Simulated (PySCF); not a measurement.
How good is the calculation?

Cartesian coordinates in Å; atom numbers follow the order of the lines, from 1:
```xyz
16

C     2.2486   -0.9326    0.0159
C     1.2492    0.1659   -0.3048
C    -0.1759   -0.1832    0.0905
N    -1.1035    0.8550   -0.2836
C    -2.4734    0.5792    0.0607
H     3.2724   -0.6402   -0.2614
H     2.0106   -1.8610   -0.5279
H     2.2523   -1.1733    1.0913
H     1.5456    1.0978    0.2110
H     1.2598    0.3992   -1.3823
H    -0.2054   -0.4250    1.1803
H    -0.4767   -1.1149   -0.4243
H    -0.8092    1.7415    0.1198
H    -2.8302   -0.3018   -0.4989
H    -2.6491    0.3677    1.1397
H    -3.1157    1.4258   -0.2259
```

[PySCF: structure optimised with PBE0-D3(BJ)/def2-SVP; shielding tensors at PBE0/pcSseg-1 (GIAO); non-relativistic; one conformer; no solvent; averaged over atoms made equivalent by symmetry, fast rotation or ring inversion]

Reference values: measured (solution, not stated per compound (mostly CDCl3 or CCl4); Pretsch, Buehlmann, Badertscher, Structure Determination of Organic Compounds, 4th ed. (2009)).
```csv
atoms,quantity,reference,computed,"computed, scaled"
C3,δ 13C,54.0,57.5,55.2
C2,δ 13C,23.2,27.6,26.1
C1,δ 13C,12.5,13.6,12.5
```

Computed shifts are σ(ref) − σ with the named reference compound (TMS for H and C) calculated as an isolated molecule at the same level. The measured values may be among those fitted. Shieldings were converted by linear fits to measured shifts (mostly CDCl3, TMS scale, for H and C): 13C (scatter 2.0 ppm rms, 2.2 ppm with the 3 outliers that the fit left out). Occasional misses reach two or three times the rms, and more in compound classes unlike the fitted ones.

Problem. How far are the unscaled 13C shifts from the references?

Solution. Mean signed difference +3.00 ppm, mean absolute 3.00 ppm over 3 comparisons; the largest is +4.4 ppm at C2 (sp3 CH2).

Timing: the PBE0/pcSseg-1 NMR shielding run behind this (16 atoms in its input) took 13 s of wall time on one thread of Intel Xeon at 2.3 GHz, with a peak memory of 0.83 GiB. The host was shared with other jobs, which can slow a run.
